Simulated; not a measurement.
A run for the program: R-CCSD(T)/aug-cc-pVTZ on C2H3N (SMILES CC#N).

Input:
```yaml
crystal:
  periodic: [false, false, false]
  atoms:
    - {symbol: C, position_ang: [-0.47890652, 0.60373376, 3.93925631]}
    - {symbol: C, position_ang: [0.15707503, -0.68174243, 3.70130496]}
    - {symbol: N, position_ang: [0.66000444, -1.69688278, 3.50743383]}
    - {symbol: H, position_ang: [0.12166124, 1.19855072, 4.62773583]}
    - {symbol: H, position_ang: [-0.58055575, 1.14652966, 2.99962099]}
    - {symbol: H, position_ang: [-1.46910160, 0.45873091, 4.37169827]}
basis:
  gaussian:
    orbitals: aug-cc-pVTZ
magnetization: {spin_polarized: false}
correlation: {method: ccsd_t, electrons: outside_noble_gas}
scf: {lower_state_search: off}
```

The head of its log:

```
WARN dft: RAYON_NUM_THREADS=1 ignored (pool sized by the plan → 1); use --threads N
Functional definition: HF
these checks for a lower state are left out or cut short: stability, starts, cluster_reference, orbital_swaps, neighbouring_geometries, increment
integrals: 0.92 GiB planned
1187 factors; integrals over basis functions are off by at most 7.4e-4 eV
mean field: 0.50 GiB planned
mean field evaluation 1: about -3588.5113 eV, gradient 3.2e1 eV
mean field evaluation 2: about -3588.5154 eV, gradient 3.2e1 eV
mean field evaluation 4: about -3591.1535 eV, gradient 4.9e0 eV
mean field evaluation 8: about -3591.2319 eV, gradient 2.9e-1 eV
mean field -3591.23226367 eV, -131.9753514654 hartree, gradient 2.4e-6 eV, S^2 0.000000; 0 other end points of the search recorded, 0 dependent functions left out
3 core orbitals not correlated
reference -3591.23226367 eV, -131.9753514654 hartree; 8, 8 occupied and 196, 196 virtual orbitals, 1187 factors
```

Problem. What total energy does the run end on?

Solution. -132.5365 hartree (reference determinant -131.9754, T1 diagnostic 0.012).
